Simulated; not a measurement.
Job for the program: FCI/cc-pVTZ on BeH, 2S+1 = 2, a point of a bond scan (R = 2.358 Å).

Input:
```yaml
crystal:
  periodic: [false, false, false]
  atoms:
    - {symbol: Be, position_ang: [-0.00000000, -0.00000000, -0.26948438]}
    - {symbol: H, position_ang: [0.00000000, 0.00000000, 2.08850395]}
basis:
  gaussian:
    orbitals: cc-pVTZ
magnetization: {spin_polarized: false, initial_magnetization: 1}
correlation: {method: fci, electrons: outside_noble_gas}
```

Program output:

```
WARN dft: RAYON_NUM_THREADS=1 ignored (pool sized by the plan → 1); use --threads N
Functional definition: HF
integrals: 0.02 GiB planned
454 factors; integrals over basis functions are off by at most 2.3e-7 eV
mean field: 0.06 GiB planned
mean field evaluation 1: about -409.6574 eV, gradient 2.6e0 eV
mean field evaluation 2: about -409.6588 eV, gradient 2.6e0 eV
mean field evaluation 4: about -409.8734 eV, gradient 1.1e0 eV
mean field evaluation 8: about -410.0300 eV, gradient 4.7e-1 eV
mean field evaluation 16: about -410.0436 eV, gradient 1.8e-6 eV
mean field evaluation 32: about -409.5642 eV, gradient 2.8e0 eV
mean field -410.04360683 eV, -15.0688246134 hartree, gradient 1.8e-6 eV, S^2 0.750000; 2 other end points of the search recorded, 0 dependent functions left out
mean field evaluation 64: about -408.7339 eV, gradient 4.8e-1 eV
determinant -410.04360683 eV, -15.0688246134 hartree, with singles and doubles -411.64336779 eV, -15.1276147442 hartree
determinant -409.74924781 eV, -15.0580071191 hartree, with singles and doubles -411.59324956 eV, -15.1257729334 hartree
determinant -410.04360683 eV, -15.0688246134 hartree, with singles and doubles -411.64385682 eV, -15.1276327160 hartree
determinant -409.74924781 eV, -15.0580071191 hartree, with singles and doubles -411.58874167 eV, -15.1256072715 hartree
1 core orbitals not correlated
reference -410.04360683 eV, -15.0688246134 hartree; 2, 1 occupied and 41, 42 virtual orbitals, 454 factors
configuration interaction: 0.09 GiB planned
state -411.67454063 eV, -15.1287603253 hartree
Total energy: -411.67454063 eV, -15.1287603253 hartree
```

Self-consistency was reached.

Cost: about 1.0 core-seconds (a rough figure).
